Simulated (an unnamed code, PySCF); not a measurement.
System: sum formula HSiOCl2, net charge 0, doublet state. It need not be the lowest isomer of its formula. 
Geometry from a B3LYP-D3(BJ)/def2-TZVP (unnamed code) optimisation:
SMILES: Cl[Si](Cl)O
```xyz
5

Si     0.3021     0.4755    -0.2037
Cl    -0.0335    -1.2234    -1.3511
Cl    -1.1680     0.6806     1.2223
O      1.7162     0.3283     0.6117
H      2.4671    -0.0568     0.1476
```
Charge 0, spin multiplicity 2.


Quantity: enthalpy of formation at 298 K (from the atomisation energy, B3LYP-D3(BJ)/def2-TZVP harmonic zero-point and thermal terms from the unnamed code, and the atoms' enthalpies of formation in the G2/97 table, which holds older values for B and Si; no spin-orbit terms, and no core term in the frozen-core levels), in kcal/mol. Correlated levels leave the core frozen unless marked. Open shells are spin-unrestricted. No spin-orbit coupling. Non-relativistic unless marked X2C. The coupled-cluster limit lacks core correlation, which all-electron functionals hold. Basis-set limits of correlation are two-point, X^-3; Hartree-Fock from the larger set.

```
level                           program  enthalpy of formation at 298 K (kcal/mol)
-----------------------  --------------  -----------------------------------------
HF/STO-3G                       unnamed                                        1.0
B3LYP/def2-TZVPD                unnamed                                     -104.9
PBE0/STO-3G                     unnamed                                     -129.6
PBE0-D4/def2-TZVPD      unnamed + dftd4                                     -116.0
PBE0/def2-QZVPP                 unnamed                                     -114.2
TPSSh/def2-TZVPD                  PySCF                                     -109.9
HSE06-D3(BJ)/def2-TZVPD  unnamed + dftd3                                     -116.1
```

**Question.** Predict the CCSD(T)/CBS(cc-pV(T+d)Z,cc-pV(Q+d)Z) result (unnamed code).

**Answer.** -119.3 kcal/mol, so HSE06-D3(BJ)/def2-TZVPD differs from it by 3.2 kcal/mol.
